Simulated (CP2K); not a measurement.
# CF3 (trifluoromethyl radical) at GFN1-xTB

Aim: the energy change on altering one bond length of CF3 (trifluoromethyl radical) at GFN1-xTB, from 2 runs. 

Program for the calculation: CP2K 2026.2.

## (1) Starting point

CF3 has 4 atoms, charge 0, and is taken as a doublet. SMILES: `F[C](F)F`. The shape is that of a PBE0-D4/def2-TZVP optimisation.

Bond lengths: F1–C2 1.313 Å, C2–F3 1.313 Å, C2–F4 1.313 Å. Angles: F1–C2–F3 111.4°, F1–C2–F4 111.4°, F3–C2–F4 111.4°.

## (2) The energy at GFN1-xTB

job.inp reads:

```
&GLOBAL
  PROJECT job
  RUN_TYPE ENERGY
  PRINT_LEVEL MEDIUM
&END

&FORCE_EVAL
  METHOD Quickstep
  &DFT
    MULTIPLICITY 2
    LSD T
    &QS
      METHOD XTB
      EPS_DEFAULT 1.0E-10
      &XTB
        GFN_TYPE TBLITE
        &TBLITE
          METHOD GFN1
        &END
        CHECK_ATOMIC_CHARGES F
      &END
    &END
    &POISSON
      PERIODIC NONE
      POISSON_SOLVER ANALYTIC
    &END
    &SCF
      SCF_GUESS ATOMIC
      EPS_SCF 1.0E-07
      MAX_SCF 150
      ADDED_MOS 8
      &DIAGONALIZATION
        ALGORITHM STANDARD
      &END
      &MIXING
        METHOD DIRECT_P_MIXING
        ALPHA 0.4
      &END
      &SMEAR ON
        METHOD FERMI_DIRAC
        ELECTRONIC_TEMPERATURE [K] 300
        FIXED_MAGNETIC_MOMENT 1.0
      &END
    &END
    &PRINT
      &MOMENTS
        PERIODIC F
        REFERENCE COM
        MAX_MOMENT 1
      &END
      &MO ON
        ENERGIES T
        OCCUPATION_NUMBERS T
        NDIGITS 6
        &EACH
          QS_SCF 0
        &END
        ADD_LAST NUMERIC
      &END
      &HIRSHFELD OFF
      &END
    &END
  &END
  &SUBSYS
    &CELL
      ABC 13.9 14.1 12.6
      PERIODIC NONE
    &END
    &COORD
      F      6.006800     7.057600     6.576050
      C      7.194800     6.973200     6.023950
      F      7.893200     5.987800     6.537950
      F      7.842400     8.112200     6.104750
    &END
  &END
&END
```

Launch:

```console
$ OMP_NUM_THREADS=1 cp2k.psmp job.inp > job.out
```

Output:

```text
CP2K| version string:                                       CP2K version 2026.2
 CP2K| Input file name                                                   job.inp

 GLOBAL| Basis set file name                                           BASIS_SET
 GLOBAL| Potential file name                                           POTENTIAL
 GLOBAL| Coordinate file name                                      __STD_INPUT__
 GLOBAL| Method name                                                        CP2K
 GLOBAL| Project name                                                        job
 GLOBAL| Run type                                                         ENERGY
 GLOBAL| FFT library                                                       FFTW3
 GLOBAL| Diagonalization library                                       ScaLAPACK
 GLOBAL| Global print level                                               MEDIUM
 GLOBAL| Total number of message passing processes                             1
 GLOBAL| Number of threads for this process                                    1
 GLOBAL| CPU model name                                                  UNKNOWN

 CELL| Volume [angstrom^3]:                                          2469.474000
 CELL| Vector a [angstrom]:      13.900     0.000     0.000   |a| =    13.900000
 CELL| Vector b [angstrom]:       0.000    14.100     0.000   |b| =    14.100000
 CELL| Vector c [angstrom]:       0.000     0.000    12.600   |c| =    12.600000
 CELL| Angle (b,c), alpha [degree]:                                    90.000000
 CELL| Angle (a,c), beta  [degree]:                                    90.000000
 CELL| Angle (a,b), gamma [degree]:                                    90.000000
 CELL| Numerically orthorhombic:                                             YES
 CELL| Periodicity                                                          NONE

 GENERATE|  Preliminary Number of Bonds generated:                             0
 GENERATE|  Achieved consistency in connectivity generation.

                  #####   #####        #     #   #     #       #
                 #     # #     #      #    ##### #     #   # #####  ####
                 #     # #           #       #   ###   #       #   #    #
                 #     #  #####     #        #   #  #  #   #   #   ######
                 #   # #       #   #         #   #   # #   #   #   #
                 #    #  #     #  #          #   #  #  # # #   #    #   #
                  #### #  #####  #           #   ###   ##  #   #     ###

                                   GFN1-xTB
                                 Version 0.0
                            Johann V. Pototschnig

 *** WARNING in qs_environment.F:2191 :: More ADDED_MOs requested for beta ***
 *** spin than available.                                                  ***

 xTB| Parameter file                                             xTB1_parameters
 xTB| Basis expansion STO-NG                                                   6
 xTB| Basis expansion STO-NG for Hydrogen                                      4
 xTB| Repulsive pair potential accuracy                               0.1000E-09
 xTB| Repulsive enhancement factor                                      0.000000
 xTB| Halogen interaction potential                                            T
 xTB| Halogen interaction potential cutoff radius                         20.000
 xTB| Nonbonded interactions                                                   F
 xTB| vdW potential type:                                              DFTD3(BJ)
 xTB| D3 Dispersion: Parameter                                         dftd3.dat
 xTB| Huckel constants ks kp kd                        1.850     2.250     2.000
 xTB| Huckel constants ksp k2sh                                  2.080     2.850
 xTB| Mataga-Nishimoto exponent                                            2.000
 xTB| Repulsion potential exponent                                         1.500
 xTB| Coordination number scaling kcn(s) kcn(p) kc     0.006    -0.003    -0.005
 xTB| Electronegativity scaling                                           -0.007
 xTB| Halogen potential scaling kxr kx2                          1.300     0.440
 xTB| SCC mixer:                                                       AUTO
 xTB| tblite accuracy:                                                 1.000E+00
 xTB| tblite SCC mixer damping:                                            0.400
 xTB| tblite SCC mixer iterations:                                           250
 xTB| tblite SCC mixer memory:                                               250
 xTB| tblite SCC mixer solver:                                         GVD
 xTB| tblite SCC mixer omega0:                                         1.000E-02
 xTB| tblite SCC mixer min weight:                                     1.000E+00
 xTB| tblite SCC mixer max weight:                                     1.000E+05
 xTB| tblite SCC mixer weight factor:                                  1.000E-02

 ATOMIC KIND INFORMATION

  1. Atomic kind: F                                     Number of atoms:       3

     Orbital Basis Set                                                 F _STO-6G

       Number of orbital shell sets:                                           2
       Number of orbital shells:                                               2
       Number of primitive Cartesian functions:                               12
       Number of Cartesian basis functions:                                    4
       Number of spherical basis functions:                                    4
       Norm type:                                                              3

     AE Potential information for                                       Fluorine
       Gaussian exponent of the core charge distribution:               3.858025
       Electronic configuration (s p d ...):                       2   5   0   0

  2. Atomic kind: C                                     Number of atoms:       1

     Orbital Basis Set                                                 C _STO-6G

       Number of orbital shell sets:                                           2
       Number of orbital shells:                                               2
       Number of primitive Cartesian functions:                               12
       Number of Cartesian basis functions:                                    4
       Number of spherical basis functions:                                    4
       Norm type:                                                              3

     AE Potential information for                                         Carbon
       Gaussian exponent of the core charge distribution:               3.373250
       Electronic configuration (s p d ...):                       2   2   0   0

 MOLECULE KIND INFORMATION

 All atoms are their own molecule, skipping detailed information

 TOTAL NUMBERS AND MAXIMUM NUMBERS

  Total number of            - Atomic kinds:                                   2
                             - Atoms:                                          4
                             - Shell sets:                                     8
                             - Shells:                                         8
                             - Primitive Cartesian functions:                 48
                             - Cartesian basis functions:                     16
                             - Spherical basis functions:                     16

  Maximum angular momentum of the orbital basis functions:                     1

 MODULE QUICKSTEP: ATOMIC COORDINATES IN ANGSTROM

   Atom Kind Element         X             Y             Z       Z(eff)     Mass
      1    1 F     9      6.006800      7.057600      6.576050   7.0000  18.9984
      2    2 C     6      7.194800      6.973200      6.023950   4.0000  12.0107
      3    1 F     9      7.893200      5.987800      6.537950   7.0000  18.9984
      4    1 F     9      7.842400      8.112200      6.104750   7.0000  18.9984

 SCF PARAMETERS         Density guess:                                    ATOMIC
                        --------------------------------------------------------
                        max_scf:                                             150
                        max_scf_history:                                       0
                        max_diis:                                              4
                        --------------------------------------------------------
                        eps_scf:                                        1.00E-07
                        eps_scf_history:                                0.00E+00
                        eps_diis:                                       1.00E-01
                        eps_eigval:                                     1.00E-05
                        --------------------------------------------------------
                        level_shift [a.u.]:                             0.000000
                        added MOs                                         3    4
                        --------------------------------------------------------
                        Mixing method:                           DIRECT_P_MIXING
                        --------------------------------------------------------
                        Smear method:                                FERMI_DIRAC
                        Electronic temperature [K]:                        300.0
                        Electronic temperature [a.u.]:                  9.50E-04
                        Accuracy threshold:                             1.00E-10
                        Fixed magnetic moment set to:                        1.0
                        --------------------------------------------------------
                        No outer SCF

 PW_GRID| Information for grid number                                          1
 PW_GRID| Cutoff [a.u.]                                                      1.0
 PW_GRID| spherical cutoff:                                                   NO
 PW_GRID|   Bounds   1             -6       5                Points:          12
 PW_GRID|   Bounds   2             -6       5                Points:          12
 PW_GRID|   Bounds   3             -6       5                Points:          12
 PW_GRID| Volume element (a.u.^3)   9.644         Volume (a.u.^3)     16664.8368
 PW_GRID| Grid span                                                    FULLSPACE

 POISSON| Solver                                                        ANALYTIC
 POISSON| Periodicity                                                       NONE

 Extrapolation method: initial_guess

 Spin 1

 Number of electrons:                                                         13
 Number of occupied orbitals:                                                 13
 Number of molecular orbitals:                                                16

 Spin 2

 Number of electrons:                                                         12
 Number of occupied orbitals:                                                 12
 Number of molecular orbitals:                                                16

 Number of orbital functions:                                                 16
 Number of independent orbital functions:                                     16

 SCF WAVEFUNCTION OPTIMIZATION

  Step     Update method      Time    Convergence         Total energy    Change
  ------------------------------------------------------------------------------
     1 TBLite/Diag 0.40E+00    0.0     0.58425703       -16.6403238621 -1.66E+01
     2 TBLite/Diag 0.40E+00    0.0     0.56842939       -17.3571069497 -7.17E-01
     3 TBLite/Diag 0.40E+00    0.0     0.07956305       -17.4581231036 -1.01E-01
     4 TBLite/Diag 0.40E+00    0.0     0.01193758       -17.4511900356  6.93E-03
     5 TBLite/Diag 0.40E+00    0.0     0.03889820       -17.4649785379 -1.38E-02
     6 TBLite/Diag 0.40E+00    0.0     0.00640843       -17.4648185294  1.60E-04
     7 TBLite/Diag 0.40E+00    0.0     0.00462133       -17.4649964989 -1.78E-04
     8 TBLite/Diag 0.40E+00    0.0     0.00021854       -17.4649971326 -6.34E-07
     9 TBLite/Diag 0.40E+00    0.0     0.00013702       -17.4649972556 -1.23E-07
    10 TBLite/Diag 0.40E+00    0.0     0.00000910       -17.4649972562 -5.77E-10
    11 TBLite/Diag 0.40E+00    0.0     0.00000083       -17.4649972562 -5.10E-12
    12 TBLite/Diag 0.40E+00    0.0     0.00000002       -17.4649972562 -3.55E-15

  *** SCF run converged in    12 steps ***

  Core Hamiltonian energy:                                    -17.53416613556153
  Repulsive potential energy:                                   0.03371058639906
  Electrostatic energy:                                         0.04334418858316
  Self-consistent dispersion energy:                            0.00000000000000
  Non-self consistent dispersion energy:                       -0.00045757357304
  Correction for halogen bonding:                               0.00000000000000
  Electronic entropic energy:                                  -0.00000000000000
  Fermi energy:                                                -0.24509828501100

  Total energy:                                               -17.46499725619416
  Total energy (extrapolated to T->0):                        -17.46499725619416

 MULLIKEN POPULATION ANALYSIS

 # Atom  Element  Kind  Atomic population (alpha,beta)   Net charge  Spin moment
      1   F          1           3.637119     3.560736    -0.197855     0.076383
      3   F          1           3.637094     3.560706    -0.197800     0.076388
      4   F          1           3.637120     3.560741    -0.197861     0.076380
      2   C          2           2.088666     1.317818     0.593516     0.770849
 # Total charge and spin        13.000000    12.000000    -0.000000

 TB_DIPOLE| Dipole type                                             non-periodic
 TB_DIPOLE| Ref. Point [Bohr]      13.67840441      13.30126279      11.98031464
 TB_DIPOLE| Moment [a.u.]          -0.05900951      -0.08910144      -0.42876422
 TB_DIPOLE| Moment [Debye]         -0.14998721      -0.22647325      -1.08980983
 TB_DIPOLE| Derivative [a.u.]       0.00000000       0.00000000       0.00000000

 MO| ALPHA EIGENVALUES AND OCCUPATION NUMBERS
 MO|
 MO|  Index      Eigenvalue [a.u.]        Eigenvalue [eV]             Occupation
 MO|      1              -0.937275             -25.504545               1.000000
 MO|      2              -0.933145             -25.392169               1.000000
 MO|      3              -0.933107             -25.391130               1.000000
 MO|      4              -0.719550             -19.579942               1.000000
 MO|      5              -0.674283             -18.348164               1.000000
 MO|      6              -0.674279             -18.348072               1.000000
 MO|      7              -0.673631             -18.330435               1.000000
 MO|      8              -0.611272             -16.633554               1.000000
 MO|      9              -0.611257             -16.633153               1.000000
 MO|     10              -0.595438             -16.202705               1.000000
 MO|     11              -0.595423             -16.202278               1.000000
 MO|     12              -0.593748             -16.156718               1.000000
 MO|     13              -0.429126             -11.677124               1.000000
 MO|     14              -0.021307              -0.579785               0.000000
 MO|     15               0.046955               1.277722               0.000000
 MO|     16               0.047144               1.282843               0.000000
 MO| Sum:                                                              13.000000
 MO| E(Fermi):           -0.054233 a.u.         -1.475749 eV
 MO| Band gap:            0.407820 a.u.         11.097339 eV

 MO| BETA EIGENVALUES AND OCCUPATION NUMBERS
 MO|
 MO|  Index      Eigenvalue [a.u.]        Eigenvalue [eV]             Occupation
 MO|      1              -0.925919             -25.195542               1.000000
 MO|      2              -0.923446             -25.128233               1.000000
 MO|      3              -0.923409             -25.127224               1.000000
 MO|      4              -0.705487             -19.197274               1.000000
 MO|      5              -0.664613             -18.085052               1.000000
 MO|      6              -0.664610             -18.084945               1.000000
 MO|      7              -0.660459             -17.972001               1.000000
 MO|      8              -0.606603             -16.506503               1.000000
 MO|      9              -0.606588             -16.506091               1.000000
 MO|     10              -0.590696             -16.073645               1.000000
 MO|     11              -0.590680             -16.073215               1.000000
 MO|     12              -0.589192             -16.032726               1.000000
 MO|     13              -0.403038             -10.967216               0.000000
 MO|     14               0.004533               0.123349               0.000000
 MO|     15               0.072451               1.971501               0.000000
 MO|     16               0.072640               1.976634               0.000000
 MO| Sum:                                                              12.000000
 MO| E(Fermi):           -0.435964 a.u.        -11.863179 eV
 MO| Band gap:            0.186154 a.u.          5.065511 eV

 ENERGY| Total FORCE_EVAL ( QS ) energy [hartree]            -17.464997256194163

 MEMORY| Estimated peak process memory [MiB]                                 143

 -------------------------------------------------------------------------------
 ----                             MULTIGRID INFO                            ----
 -------------------------------------------------------------------------------
 total grid count     :           600              cutoff [a.u.]            1.00

 -------------------------------------------------------------------------------
 -                                                                             -
 -                                T I M I N G                                  -
 -                                                                             -
 -------------------------------------------------------------------------------
 SUBROUTINE                       CALLS  ASD         SELF TIME        TOTAL TIME
                                MAXIMUM       AVERAGE  MAXIMUM  AVERAGE  MAXIMUM
 CP2K                                 1  1.0    0.003    0.003    0.035    0.035
 qs_energies                          1  2.0    0.000    0.000    0.028    0.028
 scf_env_do_scf                       1  3.0    0.000    0.000    0.025    0.025
 scf_env_do_scf_inner_loop           12  4.0    0.001    0.001    0.025    0.025
 qs_scf_new_mos                      12  5.0    0.000    0.000    0.022    0.022
 calculate_dm_sparse                 26  6.0    0.000    0.000    0.014    0.014
 cp_dbcsr_plus_fm_fm_t               26  7.0    0.000    0.000    0.014    0.014
 dbcsr_multiply_generic              26  8.0    0.001    0.001    0.010    0.010
 make_m2s                            52  9.0    0.000    0.000    0.006    0.006
 copy_dbcsr_to_fm                    48  6.4    0.000    0.000    0.004    0.004
 qs_init_subsys                       1  2.0    0.002    0.002    0.004    0.004
 qs_diis_b_step                      11  6.0    0.000    0.000    0.004    0.004
 dbcsr_complete_redistribute         99  8.2    0.002    0.002    0.004    0.004
 copy_fm_to_dbcsr                    51  8.0    0.000    0.000    0.003    0.003
 multiply_cannon                     26  9.0    0.002    0.002    0.003    0.003
 -------------------------------------------------------------------------------

 -------------------------------------------------------------------------------
```

It took 0.28 s on 1 thread of Arm Neoverse V1, shared host.

(Part 1 of 2 ends here.)
